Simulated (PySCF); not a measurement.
Lewis adducts of Al(Cl)3. All species are isolated molecules in the gas phase. One relaxed conformer stands for each flexible species; it need not be the lowest. Strings in code marks are SMILES.

The numbers are results of TPSSh-D3(BJ)/def2-TZVP // PBE0-D3(BJ)/def2-SVP (PySCF), not measurements. 

A: adduct with N(CH3)3 ([Al(Cl)3(N(CH3)3)])
B: adduct with H2O ([Al(Cl)3(H2O)])
C: free base O(CH3)2 (`COC`)
D: free Lewis acid (`[Cl][Al]([Cl])[Cl]`)

Problem. A design calls for the lowest HOMO in this set. Which member fits?

Solution. D (-8.64 eV); next is B (-8.00 eV).
